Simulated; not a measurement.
## fcc Pt: surface energy of the (111) face by level of theory

No measured value is used here.

| level (code) | value (J/m²) |
|---|---|
| LDA | 2.01 |
| PBE | 1.50 |
| PBEsol | 1.85 |
| r²SCAN | … |

Problem. Some entries are withheld; supply them.

Solution. 
- r²SCAN, value (J/m²): 1.69

Density-functional levels without +SOC have no spin–orbit coupling. Computed faces are unreconstructed. Each level is taken at its own relaxed cell. The program's density-functional and Hartree–Fock values are scalar-relativistic unless marked +SOC, with PAW data made under PBE.
